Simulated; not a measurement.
System: zinc-blende HgTe. Method: LC-ωPBE (plane waves, PAW).

Settings: plane-wave cutoff 460 eV, 8×8×8 k mesh, Fermi–Dirac smearing 0.01 eV, scalar-relativistic PAW data made under PBE.

The direct gap at Γ against volume; x = 100 ln(V/33.152 Å³). One gap is withheld.

```json
[
 {"V (Å³/atom)": "31.494", "x": "-5.13", "gap (eV)": "?"},
 {"V (Å³/atom)": "32.665", "x": "-1.48", "gap (eV)": "4.166"},
 {"V (Å³/atom)": "33.152", "x": "0.00", "gap (eV)": "4.107"},
 {"V (Å³/atom)": "33.981", "x": "2.47", "gap (eV)": "4.007"},
 {"V (Å³/atom)": "34.661", "x": "4.45", "gap (eV)": "3.926"}
]
```

Task: Fit a straight line to the rows shown, give the volume deformation potential and predict the withheld gap.

Result: Means of the 4 rows: x̄ = 1.360, ȳ = 4.0515 eV. Σ(x − x̄)(y − ȳ) = -0.8379 and Σ(x − x̄)² = 20.695, so the slope is -0.0405 eV per unit of x, and dE_g/d ln V = -4.0 eV. At x = -5.13: 4.0515 + (-0.0405) × (-5.13 − (1.360)) = 4.314 eV. The run gives 4.310 eV, 0.004 eV below the line.

Real HgTe is a semimetal with inverted bands at Γ. The wide gap here is a failure of LC-ωPBE, whose unscreened long-range exchange opens gaps far too much in such solids. Spin–orbit coupling is not included either; with these elements it can move the gap by several tenths of an eV or more.
